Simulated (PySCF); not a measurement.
Molfile (atoms numbered from 1):
```
C4H9S
     RDKit          3D

 14 13  0  0  0  0  0  0  0  0999 V2000
    1.9100   -0.0881    0.3589 C   0  0  0  0  0  0  0  0  0  0  0  0
    0.6159   -0.1817   -0.4294 C   0  0  0  0  0  0  0  0  0  0  0  0
   -0.6219    0.1680    0.4093 C   0  0  2  0  0  0  0  0  0  0  0  0
   -1.8853   -0.0686   -0.4127 C   0  0  0  0  0  0  0  0  0  0  0  0
   -0.5645    1.8681    1.0480 S   0  0  0  0  0  0  0  0  0  0  0  0
    1.9598   -0.8689    1.1392 H   0  0  0  0  0  0  0  0  0  0  0  0
    1.9055    0.8952    0.8616 H   0  0  0  0  0  0  0  0  0  0  0  0
    2.8061   -0.1898   -0.2782 H   0  0  0  0  0  0  0  0  0  0  0  0
    0.5057   -1.1954   -0.8737 H   0  0  0  0  0  0  0  0  0  0  0  0
    0.6490    0.5399   -1.2667 H   0  0  0  0  0  0  0  0  0  0  0  0
   -0.6434   -0.5575    1.2546 H   0  0  0  0  0  0  0  0  0  0  0  0
   -1.9648   -1.1085   -0.7976 H   0  0  0  0  0  0  0  0  0  0  0  0
   -1.8990    0.6287   -1.2680 H   0  0  0  0  0  0  0  0  0  0  0  0
   -2.7746    0.1575    0.1955 H   0  0  0  0  0  0  0  0  0  0  0  0
  1  2  1  0
  2  3  1  0
  3  4  1  0
  3  5  1  0
  1  6  1  0
  1  7  1  0
  1  8  1  0
  2  9  1  0
  2 10  1  0
  3 11  1  1
  4 12  1  0
  4 13  1  0
  4 14  1  0
M  CHG  1   5  -1
M  END
```

Geometry: PBE0-D3(BJ)/def2-SVP; GIAO shifts from PySCF 2.14, gas phase, non-relativistic, averaged over equivalent atoms.

At PBE0/pcSseg-1 (137 basis functions, 11 s wall time on 1 thread of an Arm Neoverse V1, shared host):
```
      atoms  δ (ppm)
         C3     46.5
         C2     42.2
         C4     36.5
         C1     17.8
         S5    -82.7
        H11     2.34
         H9     1.38
   H6/H7/H8     1.23
H12/H13/H14     1.07
        H10     0.13
```

Scale: 13C (σref 184.41), 1H (σref 31.27) vs TMS; CS2 for 33S (σref 495.66) (reference shieldings calculated alike).

What do these become at wB97X-D/pcSseg-2?

Results:


```csv
atoms,δ at wB97X-D/pcSseg-2,change
C3,47.3,+0.8
C2,44.9,+2.7
C4,38.4,+1.9
C1,18.5,+0.7
S5,-68.2,+14.5
H11,2.30,-0.04
H9,1.44,+0.06
H6/H7/H8,1.36,+0.13
H12/H13/H14,1.07,+0.00
H10,0.37,+0.24
```

References, each an isolated molecule treated in the same way: TMS for 13C (184.42 ppm) and 1H (31.36 ppm); 33S (499.87 ppm) against CS2.

The largest change is at S5 (sulfur bonded to C). Cost: 313 basis functions, 53 s wall time on 1 thread of an Arm Neoverse V1, shared host. The order of the carbon signals is the same at both levels.
